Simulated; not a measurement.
# How the smallest direct gap on the k points sampled of diamond-structure Ge moves with the method

No measured value is used here.

```csv
level (code),value (eV)
PBE,0.03
RPBE,[?]
r²SCAN+SOC,0.35
PBE0,1.38
G0W0@r²SCAN,0.80 ± 0.01
```

Question: Complete the blanks.

Answer: 
- RPBE, value (eV): 0.14

Computed values are for a static lattice. Spin–orbit coupling is included only where a level's name says +SOC; with heavier elements it mostly lowers gaps and can invert bands.  A ± on a computed value is a rough bar: the spread of its extrapolation, a floor set from checks against published values, or a statistical error. G0W0@r²SCAN: filled d or f shells below the valence bands can shift G0W0 gaps through exchange with them, which wasn't tested here. Values are at the measured cell. Cutoffs and k meshes differ between the levels. The program's density-functional and Hartree–Fock values are scalar-relativistic unless marked +SOC, with PAW data made under PBE.
